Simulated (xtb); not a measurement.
CHN, charge -1, doublet, at the geometry of the source list (a state made from the parent by changing its charge; the spin is typed, not shown lowest); GFN2-xTB with ALPB(chcl3) in xtb.

Input for xtb:
```
$ xtb mol.xyz --gfn 2 --chrg -1 --uhf 1 --alpb chcl3 --json

# file mol.xyz
3

C      1.08880000     0.18690000     0.00000000
N     -0.05270000    -0.00900000     0.00000000
H     -1.03620000    -0.17790000    -0.00000000
```

The log (banner, timings and long lists left out):

```
   ID    Z sym.   atoms
    1    6 C      1
    2    7 N      2
    3    1 H      3

           -------------------------------------------------
          |                Calculation Setup                |
           -------------------------------------------------

           -------------------------------------------------
          |                 G F N 2 - x T B                 |
           -------------------------------------------------

      * Solvation model:               ALPB
        Solvent                        chcl3
        Parameter file                 internal GFN2-xTB/ALPB
        Dielectric constant                4.8100E+00
        Reference state                gsolv [1 M gas/solution]
        Free energy shift                  3.8910E-03 Eh       2.4417E+00 kcal/mol
        Temperature                        2.9815E+02 K
        Density                            1.4900E+00 kg/L
        Solvent mass                       1.1938E+02 g/mol
        Interaction kernel             P16
        Born radius scaling (c1)           1.3274E+00
        Born radii integrator          GBOBC
        Born offset                        0.0000E+00 a0       0.0000E+00 AA
        H-bond correction              false
        Ion screening                  false
        Surface tension                    1.0000E-05 Eh       1.5569E+01 dyn/cm
        Grid points                               230 per atom

          ...................................................
          :                      SETUP                      :
          :.................................................:
          :  # basis functions                   9          :
          :  # atomic orbitals                   9          :
          :  # shells                            5          :
          :  # electrons                        11          :
          :  max. iterations                   250          :
          :  Hamiltonian                  GFN2-xTB          :
          :  restarted?                      false          :
          :  GBSA solvation                   true          :
          :  PC potential                    false          :
          :  electronic temp.          300.0000000     K    :
          :  accuracy                    1.0000000          :
          :  -> integral cutoff          0.2500000E+02      :
          :  -> integral neglect         0.1000000E-07      :
          :  -> SCF convergence          0.1000000E-05 Eh   :
[...]
         :: total energy              -5.590090184482 Eh    ::
[...]
         4        2.0000           -0.2928226              -7.9681
         5        2.0000           -0.2398312              -6.5261
         6        0.5000           -0.0028336              -0.0771 (HOMO)
         7        0.5000           -0.0028336              -0.0771 (LUMO)
         8                          0.1864497               5.0736
         9                          1.2180626              33.1452
      -------------------------------------------------------------
                  HL-Gap            0.0000000 Eh            0.0000 eV
             Fermi-level           -0.0620830 Eh           -1.6894 eV

     #   Z          covCN         q      C6AA      α(0)
     1   6 C        0.910    -0.493    54.776    12.386
     2   7 N        1.771    -0.473    33.483     8.568
     3   1 H        0.861    -0.035     3.759     3.037

 Mol. C6AA /au·bohr⁶  :        228.052755
 Mol. C8AA /au·bohr⁸  :       5417.193253
 Mol. α(0) /au        :         23.991018

Wiberg/Mayer (AO) data.
largest (>0.10) Wiberg bond orders for each atom

 ---------------------------------------------------------------------------
     #   Z sym  total        # sym  WBO       # sym  WBO       # sym  WBO
 ---------------------------------------------------------------------------
     1   6 C    2.005 --     2 N    1.932
     2   7 N    2.858 --     1 C    1.932     3 H    0.926
     3   1 H    0.999 --     2 N    0.926
 ---------------------------------------------------------------------------

Topologies differ in total number of bonds
Writing topology from bond orders to xtbtopo.mol

molecular dipole:
                 x           y           z       tot (Debye)
 q only:       -0.898      -0.154       0.000
   full:       -1.593      -0.274       0.000       4.108
molecular quadrupole (traceless):
                xx          xy          yy          xz          yz          zz
 q only:       -2.190      -0.572       1.046       0.000       0.000       1.144
  q+dip:       -3.139      -0.820       1.499      -0.000      -0.000       1.640
   full:       -3.748      -0.979       1.790      -0.000       0.000       1.958

           -------------------------------------------------
          | TOTAL ENERGY               -5.590090184482 Eh   |
          | GRADIENT NORM               0.369820396427 Eh/α |
          | HOMO-LUMO GAP               0.000000017313 eV   |
           -------------------------------------------------

normal termination of xtb
```
